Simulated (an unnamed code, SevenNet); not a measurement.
Elastic constant C12 (GPa) of 34 elemental solids other than molecular ones, computed with the machine-learned potential SevenNet-0 (trained on PBE and PBE+U data) and with PBE in the unnamed code (PAW). The set holds measured phases with no doubt noted on the run or the magnetic state but for the caveats below. 6 more of the class have both values but aren't in it, for one of these reasons: built or high-temperature cells, doubts on the run or the magnetic state, unlike cells, values of zero, layered or molecular crystals. Solids without a value at one level (not run, failed, or a magnetic order lost), or held back for tests, aren't counted.

Every twentieth of the way through the set, in order of the shift (worked out from unrounded values):

| solid | SevenNet-0 | PBE | shift (%) |
|---|---|---|---|
| hcp Be | 104 | 21.2 | -80 |
| diamond | 267 | 125 | -53 |
| hcp Os | 374 | 220 | -41 |
| hcp Lu | 39.8 | 28.9 | -27 |
| hcp Y | 33.1 | 25.0 | -24 |
| hcp Zr | 83.9 | 65.0 | -23 |
| fcc Rh | 228 | 179 | -21 |
| fcc Ir | 287 | 229 | -20 |
| hcp Tc | 271 | 219 | -19.2 |
| diamond-structure Si | 69.5 | 56.7 | -18.4 |
| fcc Ni | 192 | 157 | -18.3 |
| hcp Mg | 29.4 | 24.2 | -17.9 |
| hcp Sc | 43.5 | 37.7 | -13.2 |
| fcc Pt | 237 | 219 | -7.6 |
| fcc Ag | 84.3 | 81.0 | -3.9 |
| fcc Sr | 9.88 | 9.82 | -0.6 |
| fcc Au | 130 | 131 | +0.7 |
| fcc Pb | 33.2 | 35.7 | +7.3 |
| fcc Ca | 13.1 | 14.9 | +13.2 |
| bcc K | 2.01 | 3.42 | +70 |
| hcp Co | 60.3 | 169 | +181 |

The shift from SevenNet-0 to PBE has a median of -18.2 %, and eight in ten lie between -38 % and +13.1 %; PBE is the larger in 8 of 34. Each level is at its own cell, so the shift holds the change of volume too.

The unnamed code's runs of these crystals have no spin polarisation, but for bcc Fe, hcp Co, fcc Ni.

Density-functional runs with spin start from parallel moments for bcc Fe, parallel moments for hcp Co, parallel moments for fcc Ni.

Spin–orbit coupling is left out, also for the solids with elements from indium on (fcc Pt, hcp Os, double-hcp La, fcc Ir, hcp Re, hcp Hf, fcc Pb, hcp Lu, fcc Au); its size isn't shown.

Each level is taken at its own relaxed cell. The unnamed code's density-functional and Hartree–Fock values are scalar-relativistic unless marked +SOC, with PAW data made under PBE.

The unnamed code is a first-principles code.
